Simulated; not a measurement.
Reaction (substitution at a C–O bond): `OC(O)(F)Cl` + H–F → `OC(F)(F)Cl` + H₂O

Program: an electronic-structure code. Geometries: PBE0-D4/def2-TZVP. ΔE: electronic, gas phase. CCSD(T)/CBS is the MP2 limit (def2-TZVPP, def2-QZVPP) plus CCSD(T) − MP2 in def2-TZVPP, frozen cores. This one scheme is used for every species. One conformer a species, not always the lowest.

```csv
species,MP2/def2-SVP energy (Eh)
`OC(O)(F)Cl`,-748.14656
H–F,-100.13197
`OC(F)(F)Cl`,-772.11406
H₂O,-76.16208
```

Question: Work out ΔE.

Answer: ΔE = (-772.11406) + (-76.16208) − (-748.14656) − (-100.13197) = 0.00239 Eh = +1.5 kcal/mol. CCSD(T)/CBS gives +1.7 kcal/mol.

Largest T1 diagnostic among the species: 0.011.

At CCSD(T), def2-SVP lies −0.8 kcal/mol from the extrapolated value and def2-TZVPP −0.2 kcal/mol. In def2-TZVPP, CCSD(T) changes the Hartree–Fock value by +1.8 kcal/mol (the triples alone add +0.3 kcal/mol) and MP2 changes it by +2.5 kcal/mol. Leaving LDA and LC-ωPBE aside and taking each functional with its dispersion term where it has one, the values, not all of them listed here, spread over 1.7 kcal/mol, from B97M-V to PBE-QIDH. LDA lies +1.0 kcal/mol from PBE without D4.

Wall times of runs on species here (2 to 7 atoms): CCSD(T)/def2-QZVPP single point (2 runs), 0.75 to 1.4 s each; PBE0-D4/def2-TZVP vibrational analysis (4 runs), 0.8 s to 1.9 min each. They ran on 2 threads of Arm Neoverse V1 (where recorded). Some hosts were shared, so the times are rough. The program was a development build.
